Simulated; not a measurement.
**triplet SiH3OF: levels of theory compared**

We compute a comparison of 4 runs (UCAM-B3LYP/STO-3G, UHSE06/STO-3G, USVWN5/STO-3G, UMP2/STO-3G) of triplet SiH3OF. 

The results are computed with an electronic-structure code.

71 further runs of the same task are left out: 10 that didn't finish, 61 set aside as unsound or not needed.

## (1) The structure to begin with

SiH3OF has 6 atoms, charge 0, and is taken as a triplet. SMILES of the parent species: `O[SiH2]F`. Geometry: relaxed at PBE0-D4/def2-TZVP. This is one conformer, not always the lowest. That shape belongs to the parent species and isn't relaxed for this state.

Bond lengths: O1–Si2 1.630 Å, Si2–F3 1.596 Å, O1–H4 0.958 Å, Si2–H5 1.474 Å, Si2–H6 1.482 Å. Angles: O1–Si2–F3 111.0°, O1–Si2–H5 106.4°, O1–Si2–H6 111.7°, F3–Si2–H5 108.2°, F3–Si2–H6 106.0°, Si2–O1–H4 119.1°, H5–Si2–H6 113.7°.

## (2) A single-point energy at UCAM-B3LYP/STO-3G (run 1)

The input, job.yaml:

```yaml
crystal:
  periodic: [false, false, false]
  atoms:
    - {symbol: O, position_ang: [-0.853500, -0.209200, -0.924100]}
    - {symbol: Si, position_ang: [0.378300, -0.009300, 0.123900]}
    - {symbol: F, position_ang: [0.180800, -0.922800, 1.417800]}
    - {symbol: H, position_ang: [-1.714200, 0.150200, -0.705600]}
    - {symbol: H, position_ang: [1.595600, -0.458500, -0.575800]}
    - {symbol: H, position_ang: [0.455100, 1.385600, 0.617600]}
basis:
  gaussian: {orbitals: STO-3G}
magnetization: {spin_polarized: true, initial_magnetization: 2}
hamiltonian: {xc: {name: CAM-B3LYP}}
accuracy: high
```

Launch:

```
dft run job.yaml --threads 1 --pin off --max-ram 2610MiB --events-out events.jsonl --progress --plain --runs-dir runs
```

What it wrote:

```text
Warning: RAYON_NUM_THREADS=1 ignored (pool sized by the plan → 1); use --threads N
Functional definition: CAM-B3LYP
  name "CAM-B3LYP"
  parameter alpha = 0.19
  parameter beta = 0.46
  parameter omega = 0.33/bohr
  parameter ac = 0.81
  exchange = (1 - alpha - beta)*b88_x + beta*b88_x_sr(omega) + alpha*exact_x + beta*exact_x_lr(omega)
  correlation = (1 - ac)*vwn5_c + ac*lyp_c
413 factors; integrals over basis functions are off by at most 3.1e-8 eV
172 factors; integrals over basis functions are off by at most 7.1e-10 eV
mean field evaluation 1: about -12516.7416 eV, gradient 1.3e1 eV
mean field evaluation 2: about -12517.7058 eV, gradient 9.1e0 eV
mean field evaluation 4: about -12518.3696 eV, gradient 2.8e0 eV
mean field evaluation 8: about -12518.9346 eV, gradient 4.5e-1 eV
mean field evaluation 16: about -12518.9679 eV, gradient 6.4e-2 eV
mean field evaluation 32: about -12518.9680 eV, gradient 6.2e-8 eV
mean field -12518.96799221 eV, -460.0635880525 hartree, gradient 6.2e-8 eV, S^2 2.002166; 2 other end points of the search recorded, 0 dependent functions left out
reference -12518.96800429 eV, -460.0635884965 hartree; 18, 16 occupied and 4, 6 virtual orbitals, 413 factors
Total energy: -12518.96800429 eV, -460.0635884965 hartree
```

It took 4.2 s on 1 thread of Arm Neoverse V1, shared host; peak memory 0.14 GiB.

## (3) The energy at UHSE06/STO-3G (run 2)

The input, input.yaml:

```yaml
crystal:
  periodic: [false, false, false]
  atoms:
    - symbol: O
      position_ang: [-0.853500, -0.209200, -0.924100]
    - symbol: Si
      position_ang: [0.378300, -0.009300, 0.123900]
    - symbol: F
      position_ang: [0.180800, -0.922800, 1.417800]
    - symbol: H
      position_ang: [-1.714200, 0.150200, -0.705600]
    - symbol: H
      position_ang: [1.595600, -0.458500, -0.575800]
    - symbol: H
      position_ang: [0.455100, 1.385600, 0.617600]
basis:
  gaussian:
    orbitals: STO-3G
magnetization:
  spin_polarized: true
  initial_magnetization: 2
hamiltonian:
  xc: hse06
accuracy: high
```

Launch:

```
dft run input.yaml --threads 1 --pin off --max-ram 2610MiB --events-out events.jsonl --progress --plain --runs-dir runs
```

What it wrote:

```text
Warning: RAYON_NUM_THREADS=1 ignored (pool sized by the plan → 1); use --threads N
Functional definition: HSE06
  name "HSE06"
  parameter a = 0.25
  parameter omega = 0.11/bohr
  exchange = pbe_x - a*pbe_x_sr(omega) + a*exact_x_sr(omega)
  correlation = pbe_c
413 factors; integrals over basis functions are off by at most 3.1e-8 eV
58 factors; integrals over basis functions are off by at most 1.4e-9 eV
mean field evaluation 1: about -12511.4411 eV, gradient 1.5e1 eV
mean field evaluation 2: about -12502.9941 eV, gradient 3.6e1 eV
mean field evaluation 4: about -12512.5919 eV, gradient 1.0e1 eV
mean field evaluation 8: about -12513.8154 eV, gradient 1.1e0 eV
mean field evaluation 16: about -12513.8534 eV, gradient 6.6e-3 eV
mean field evaluation 32: about -12513.3054 eV, gradient 4.7e0 eV
mean field -12513.85339458 eV, -459.8756300563 hartree, gradient 5.5e-8 eV, S^2 2.001864; 4 other end points of the search recorded, 0 dependent functions left out
reference -12513.85339629 eV, -459.8756301191 hartree; 18, 16 occupied and 4, 6 virtual orbitals, 413 factors
Total energy: -12513.85339629 eV, -459.8756301191 hartree
```

It took 4.2 s on 1 thread of Arm Neoverse V1, shared host; peak memory 0.14 GiB.

## (4) A single-point energy at USVWN5/STO-3G (run 3)

The input, run.yaml:

```yaml
crystal:
  periodic: [false, false, false]
  atoms:
    - symbol: O
      position_ang: [-0.853500, -0.209200, -0.924100]
    - symbol: Si
      position_ang: [0.378300, -0.009300, 0.123900]
    - symbol: F
      position_ang: [0.180800, -0.922800, 1.417800]
    - symbol: H
      position_ang: [-1.714200, 0.150200, -0.705600]
    - symbol: H
      position_ang: [1.595600, -0.458500, -0.575800]
    - symbol: H
      position_ang: [0.455100, 1.385600, 0.617600]
basis:
  gaussian:
    orbitals: STO-3G
magnetization:
  spin_polarized: true
  initial_magnetization: 2
hamiltonian:
  xc: {name: SVWN5}
accuracy: high
```

Launch:

```
dft run run.yaml --threads 1 --pin off --max-ram 2610MiB --events-out events.jsonl --progress --plain --runs-dir runs
```

What it wrote:

```text
Warning: RAYON_NUM_THREADS=1 ignored (pool sized by the plan → 1); use --threads N
Functional definition: SVWN5
  name "SVWN5"
  exchange = slater_x
  correlation = vwn5_c
413 factors; integrals over basis functions are off by at most 3.1e-8 eV
mean field evaluation 1: about -12449.8544 eV, gradient 2.4e1 eV
mean field evaluation 2: about -12391.5505 eV, gradient 1.0e2 eV
mean field evaluation 4: about -12455.6830 eV, gradient 5.4e0 eV
mean field evaluation 8: about -12455.6829 eV, gradient 5.4e0 eV
mean field evaluation 16: about -12455.9020 eV, gradient 8.8e-6 eV
mean field evaluation 32: about -12455.2375 eV, gradient 7.6e0 eV
mean field evaluation 64: about -12455.6828 eV, gradient 1.3e0 eV
mean field -12455.90197399 eV, -457.7459546306 hartree, gradient 4.6e-8 eV, S^2 2.001807; 8 other end points of the search recorded, 0 dependent functions left out
reference -12455.90197562 eV, -457.7459546906 hartree; 18, 16 occupied and 4, 6 virtual orbitals, 413 factors
Total energy: -12455.90197562 eV, -457.7459546906 hartree
```

Run time: 3.6 s. Hardware: 1 thread of Arm Neoverse V1, shared host; peak memory 0.12 GiB.

## (5) The energy at UMP2/STO-3G (run 4)

The input, run.yaml:

```yaml
crystal:
  periodic: [false, false, false]
  atoms:
    - {symbol: O, position_ang: [-0.853500, -0.209200, -0.924100]}
    - {symbol: Si, position_ang: [0.378300, -0.009300, 0.123900]}
    - {symbol: F, position_ang: [0.180800, -0.922800, 1.417800]}
    - {symbol: H, position_ang: [-1.714200, 0.150200, -0.705600]}
    - {symbol: H, position_ang: [1.595600, -0.458500, -0.575800]}
    - {symbol: H, position_ang: [0.455100, 1.385600, 0.617600]}
basis:
  gaussian:
    orbitals: STO-3G
magnetization:
  spin_polarized: true
  initial_magnetization: 2
correlation:
  method: mp2
  frozen_orbitals: {F: 1, H: 0, O: 1, Si: 5}
accuracy: high
```

Launch:

```
dft run run.yaml --threads 1 --pin off --max-ram 2610MiB --events-out events.jsonl --progress --plain --runs-dir runs
```

What it wrote, shortened:

```text
Warning: RAYON_NUM_THREADS=1 ignored (pool sized by the plan → 1); use --threads N
Functional definition: HF
  name "HF"
[...]
413 factors; integrals over basis functions are off by at most 3.1e-8 eV
[...]
mean field -12487.39595163 eV, -458.9033369613 hartree, gradient 2.9e-8 eV, S^2 2.003353; 8 other end points of the search recorded, 0 dependent functions left out
7 core orbitals not correlated: weight in the atoms' cores, before any rotation towards them, 1.000 or more for the frozen orbitals, at most 0.000 for the correlated occupied ones
reference -12487.39595163 eV, -458.9033369613 hartree; 11, 9 occupied and 4, 6 virtual orbitals, 413 factors
second order -1.81992072 eV of doubles, -0.00000000 eV of singles
Total energy: -12489.21587234 eV, -458.9702178141 hartree
```

Run time: 0.54 s. Hardware: 1 thread of Arm Neoverse V1, shared host.

## (6) Overview of the runs

```csv
run,level,frozen core orbitals,energy (Eh),⟨S²⟩,wall time
1,UCAM-B3LYP/STO-3G,–,-460.063588,2.002,4.2 s
2,UHSE06/STO-3G,–,-459.875630,2.002,4.2 s
3,USVWN5/STO-3G,–,-457.745955,2.002,3.6 s
4,UMP2/STO-3G,7,-458.970218,2.003,0.54 s
```

## (7) Outcome

```
                                          quantity          value
                               run 4: total energy  -458.97022 Eh
run 4: correlation energy (7 core orbitals frozen)      -66.9 mEh
          run 4: ⟨S²⟩ of the reference determinant          2.003
```

In words: Totals of different functionals can't be ranked against each other. In runs 1, 2, 3, 4 the basis is minimal, so the values are rough. All runs together took 13 s, the longest 4.2 s.
